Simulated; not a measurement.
in.yaml

```yaml
crystal:
  periodic: [false, false, false]
  atoms:
    - {symbol: Si, position_ang: [0.067404, -0.467047, -0.003996]}
    - {symbol: O, position_ang: [-0.097471, 0.426141, -1.298945]}
    - {symbol: O, position_ang: [-0.020850, 0.393717, 1.305960]}
basis:
  gaussian: {orbitals: STO-3G}
magnetization: {spin_polarized: false, initial_magnetization: 3}
correlation: {active_space: {window: {electrons: 10, orbitals: 6}, states: [{multiplicity: 3, weights: [1, 1, 1, 1]}]}}
scf: {lower_state_search: light}
```

```sh
$ dft run in.yaml --threads 1 --pin off --events-out ev --progress --plain --max-ram 2393MiB
```

(1) One thing in this input was set wrong on purpose, beside settings that are merely unusual. What is the gravest fault, and what does the program do?

Results:

(1) Multiplicity of wrong parity. How the run ends: refused.
```
Error: a molecule whose nuclei and cores have a total charge of 30 cannot have a net charge of 0 together with 3 unpaired electrons
```

Run time: the run behind this (3 atoms in its input) lasted 0.03 s of wall time on one thread of AMD EPYC 9R45. The host was shared with other jobs. The program was a development build.
